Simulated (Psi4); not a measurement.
# C3H4O2 (SMILES CC(=O)C=O) at MP3/6-31G(d) (spherical functions)

What is the energy change on altering one bond length of C3H4O2 at MP3/6-31G* (spherical functions)? 

Program for the calculation: Psi4 1.11.

2 further runs of the same task are left out: 2 set aside as unsound or not needed. Runs told in other sessions of the task aren't counted.

## Step 1: The molecule

C3H4O2 has 9 atoms, charge 0, and is taken as a singlet. As SMILES, `CC(=O)C=O`. Geometry: relaxed at PBE0-D4/def2-TZVP. This is one conformer, not always the lowest.

Bond lengths: C1–C2 1.491 Å, C2–O3 1.205 Å, C2–C4 1.530 Å, C4–O5 1.197 Å, C1–H6 1.093 Å, C1–H7 1.088 Å, C1–H8 1.093 Å, C4–H9 1.109 Å. Some angles: C1–C2–O3 125.3°, C1–C2–C4 117.2°, O3–C2–C4 117.5°, C2–C4–O5 123.3°, C2–C1–H6 109.8°, C2–C1–H7 110.1°, C2–C1–H8 109.7°, C2–C4–H9 113.2°, O5–C4–H9 123.5°, H6–C1–H7 110.6°.

## Step 2: A single-point energy at MP3/6-31G(d) (spherical functions)

job.py

```python
import psi4

psi4.set_memory(2200000000)
psi4.set_num_threads(1)
psi4.set_output_file('run.log', False)

m = psi4.geometry("""
0 1
C     -0.026940    -0.969690    -0.648570
C      0.468890    -0.038440     0.405630
O      1.407850    -0.244660     1.131550
C     -0.277070     1.286110     0.575670
O     -1.223590     1.597530    -0.088290
H     -1.078370    -1.207630    -0.467720
H      0.574650    -1.875840    -0.660340
H      0.007560    -0.474410    -1.622670
H      0.147010     1.927040     1.374730
units angstrom
symmetry c1
""")

psi4.set_options({
    'reference': 'rhf',
    'puream': True,
    'e_convergence': 1e-09,
    'd_convergence': 1e-08,
    'scf_type': 'pk',
    'num_frozen_docc': 5,
    'mp_type': 'conv',
})

result, w = psi4.energy('mp3/6-31G*', return_wfn=True)
print('E =', round(result, 9))
```

Launch:

```bash
python job.py
```

run.log (excerpt; [...] marks lines left out):

```text
[...]
  Running in c1 symmetry.
[...]
  Nuclear repulsion =  160.594026032658007
[...]
  Multiplicity = 1
[...]
  Nalpha       = 19
  Nbeta        = 19
[...]
    Number of basis functions: 78
[...]
   @RHF iter   1:  -265.48478091900148   -9.64516e-01   7.32687e-03 ADIIS/DIIS
[...]
   @RHF iter  13:  -265.63896598867831   -1.13687e-12   5.33979e-09 DIIS
[...]
    Orbital Energies [Eh]
    ---------------------
    Doubly Occupied:
       1A    -20.604127     2A    -20.592223     3A    -11.355927
       4A    -11.354720     5A    -11.243783     6A     -1.438942
       7A     -1.419306     8A     -1.040163     9A     -0.921777
      10A     -0.766074    11A     -0.702348    12A     -0.686847
      13A     -0.629535    14A     -0.626840    15A     -0.576091
      16A     -0.555530    17A     -0.512610    18A     -0.510286
      19A     -0.418357
[...]
  @RHF Final Energy:  -265.63896598867831
   => Energetics <=
    Nuclear Repulsion Energy =            160.5940260326580074
    One-Electron Energy =                -680.5550127560373994
    Two-Electron Energy =                 254.3220207347010842
    Total Energy =                       -265.6389659886783079
[...]
 Multipole Moments:
 ------------------------------------------------------------------------------------
     Multipole            Electronic (a.u.)      Nuclear  (a.u.)        Total (a.u.)
 ------------------------------------------------------------------------------------
 L = 1.  Multiply by 2.5417464519 to convert [e a0] to [Debye]
 Dipole X            :          0.4722638           -0.5651888           -0.0929249
 Dipole Y            :          2.5000083           -2.7402459           -0.2402376
 Dipole Z            :          2.0496781           -2.2920277           -0.2423497
 Magnitude           :                                                    0.3536701
[...]
	SCS-MP2 Total Energy (a.u.)        :  -266.33753112153266
	SOS-MP2 Total Energy (a.u.)        :  -266.32771780414106
[...]
	SOS-PI-MP2 Total Energy (a.u.)     :  -266.38069871302287
[...]
	MP2 Total Energy (a.u.)            :  -266.35715775631587
[...]
	SCS-MP3 Total Energy (a.u.)        :  -266.34121513745521
[...]
	MP3 Total Energy (a.u.)            :  -266.37189382000605
[...]
```

Standard output:

```text
E = -266.37189382
```

It took 6.6 s on 1 thread of Intel Xeon Platinum 8488C (Sapphire Rapids), shared host; peak memory 0.4 GiB.

## Step 3: The distorted shape at the same level

calc.dat

```
memory 2200 mb

molecule {
  C     -0.327738    -0.516611    -0.642685
  C      0.168092     0.414639     0.411515
  O      1.107052     0.208419     1.137435
  C     -0.577868     1.739189     0.581555
  O     -1.524388     2.050609    -0.082405
  H     -1.379168    -0.754551    -0.461835
  H      0.574650    -1.875840    -0.660340
  H     -0.293238    -0.021331    -1.616785
  H     -0.153788     2.380119     1.380615
  symmetry c1
  no_reorient
  no_com
}

set {
  basis           6-31G*
  reference       rhf
  puream          true
  e_convergence   1e-09
  d_convergence   1e-08
  scf_type        pk
  num_frozen_docc 5
  mp_type         conv
}

e_tot = energy("mp3")
print_variables()
```

Launch:

```bash
psi4 -i calc.dat -o calc.out -n 1
```

calc.out (excerpt; [...] marks lines left out):

```text
[...]
  Running in c1 symmetry.
[...]
  Nuclear repulsion =  158.852334314337298
[...]
  Multiplicity = 1
[...]
  Nalpha       = 19
  Nbeta        = 19
[...]
    Number of basis functions: 78
[...]
   @RHF iter   1:  -265.39039600419358   -1.14012e+00   7.27285e-03 ADIIS/DIIS
[...]
   @RHF iter  14:  -265.55036261483889   -1.64846e-12   5.02195e-09 DIIS
[...]
    Orbital Energies [Eh]
    ---------------------
    Doubly Occupied:
       1A    -20.608963     2A    -20.595103     3A    -11.361691
       4A    -11.361121     5A    -11.293418     6A     -1.443410
       7A     -1.422100     8A     -1.032944     9A     -0.917430
      10A     -0.762327    11A     -0.703911    12A     -0.691561
      13A     -0.633781    14A     -0.631781    15A     -0.561977
      16A     -0.516714    17A     -0.515720    18A     -0.462298
      19A     -0.421433
[...]
  @RHF Final Energy:  -265.55036261483889
   => Energetics <=
    Nuclear Repulsion Energy =            158.8523343143372983
    One-Electron Energy =                -676.9300242761941035
    Two-Electron Energy =                 252.5273273470178594
    Total Energy =                       -265.5503626148389458
[...]
 Multipole Moments:
 ------------------------------------------------------------------------------------
     Multipole            Electronic (a.u.)      Nuclear  (a.u.)        Total (a.u.)
 ------------------------------------------------------------------------------------
 L = 1.  Multiply by 2.5417464519 to convert [e a0] to [Debye]
 Dipole X            :         16.8687401          -17.0364782           -0.1677380
 Dipole Y            :        -52.2700198           52.2016490           -0.0683708
 Dipole Z            :        -17.5590267           17.3556321           -0.2033946
 Magnitude           :                                                    0.2723600
[...]
	SCS-MP2 Total Energy (a.u.)        :  -266.25886444545392
	SOS-MP2 Total Energy (a.u.)        :  -266.24969985297599
[...]
	SOS-PI-MP2 Total Energy (a.u.)     :  -266.30349502514042
[...]
	MP2 Total Energy (a.u.)            :  -266.27719363040961
[...]
	SCS-MP3 Total Energy (a.u.)        :  -266.26282374536436
[...]
	MP3 Total Energy (a.u.)            :  -266.29303083005124
[...]
```

Wall time 6.3 s (1 thread of Intel Xeon Platinum 8488C (Sapphire Rapids), shared host); peak memory 0.41 GiB.

## Step 4: Summary of results

Level: MP3/6-31G* (spherical functions), 5 core orbitals frozen.

```
                                                         quantity          value
                                        first shape: total energy  -266.37189 Eh
                 first shape: HOMO energy (Hartree–Fock orbitals)      -11.38 eV
                 first shape: LUMO energy (Hartree–Fock orbitals)        1.83 eV
               first shape: HOMO–LUMO gap (Hartree–Fock orbitals)       13.21 eV
         first shape: correlation energy (5 core orbitals frozen)     -732.9 mEh
                                    distorted shape: total energy  -266.29303 Eh
             distorted shape: HOMO energy (Hartree–Fock orbitals)      -11.47 eV
             distorted shape: LUMO energy (Hartree–Fock orbitals)        1.71 eV
           distorted shape: HOMO–LUMO gap (Hartree–Fock orbitals)       13.18 eV
     distorted shape: correlation energy (5 core orbitals frozen)     -742.7 mEh
energy change with the C1–H7 bond stretched from 1.088 to 1.632 Å       2.146 eV
```

**Reading.** With the C1–H7 bond stretched from 1.088 to 1.632 Å the energy rises by 2.15 eV (207 kJ/mol). The first shape isn't relaxed at this level, so the change isn't measured from a minimum. With no_com the log's rotational constants are taken about the origin, not the centre of mass, so they aren't the molecule's.
